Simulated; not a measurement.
Calculation: frozen-core CCSD(T)/cc-pVTZ // B3LYP-D3(BJ)/def2-TZVP.

Input:
```yaml
crystal:
  periodic: [false, false, false]
  atoms:
    - { symbol: C, position_ang: [-1.24113, -0.303408, -0.1686] }
    - { symbol: C, position_ang: [0.092575, -0.071425, 0.511256] }
    - { symbol: C, position_ang: [1.067247, 0.963195, 0.020408] }
    - { symbol: C, position_ang: [1.398014, -0.261502, -0.210585] }
    - { symbol: H, position_ang: [-1.175603, -0.084334, -1.236287] }
    - { symbol: H, position_ang: [-2.019328, 0.3337, 0.261001] }
    - { symbol: H, position_ang: [-1.566978, -1.34117, -0.054896] }
    - { symbol: H, position_ang: [0.071138, -0.279296, 1.582674] }
    - { symbol: H, position_ang: [1.284402, 2.012897, -0.071308] }
    - { symbol: H, position_ang: [2.089663, -0.968657, -0.633666] }
basis:
  gaussian: { orbitals: cc-pVTZ }
correlation:
  method: ccsd_t
```

Output:

```
Functional definition: HF
1141 factors; integrals over basis functions are off by at most 1.2e-3 eV
mean field evaluation 1: about -4212.5939 eV, gradient 3.2e1 eV
mean field evaluation 2: about -4212.5962 eV, gradient 3.2e1 eV
mean field evaluation 4: about -4215.4403 eV, gradient 3.5e0 eV
mean field evaluation 8: about -4215.4796 eV, gradient 9.8e-5 eV
mean field evaluation 16: about -4215.4803 eV, gradient 1.6e-1 eV
mean field -4215.47964431 eV, -154.9160195735 hartree, gradient 1.7e-6 eV, S^2 0.000000; 0 other end points of the search recorded, 0 dependent functions left out
4 core orbitals not correlated
reference -4215.47964431 eV, -154.9160195735 hartree; 11, 11 occupied and 189, 189 virtual orbitals, 1141 factors
second order -17.99370303 eV of doubles, -0.00000000 eV of singles
cycle   1  -18.29659161 eV  change   -3.0e-1 eV  update   8.5e-2
cycle   2  -18.76723335 eV  change   -4.7e-1 eV  update   2.6e-2
cycle   3  -18.84213757 eV  change   -7.5e-2 eV  update   1.0e-2
cycle   4  -18.84192437 eV  change    2.1e-4 eV  update   2.9e-3
cycle   5  -18.84356575 eV  change   -1.6e-3 eV  update   9.3e-4
cycle   6  -18.84370100 eV  change   -1.4e-4 eV  update   2.4e-4
cycle   7  -18.84363779 eV  change    6.3e-5 eV  update   6.5e-5
cycle   8  -18.84364804 eV  change   -1.0e-5 eV  update   2.0e-5
perturbative correction -0.86467777 eV, -0.0317763218 hartree
Total energy: -4235.18797011 eV, -155.6402871882 hartree
```

Cost: very roughly 50 core-seconds.
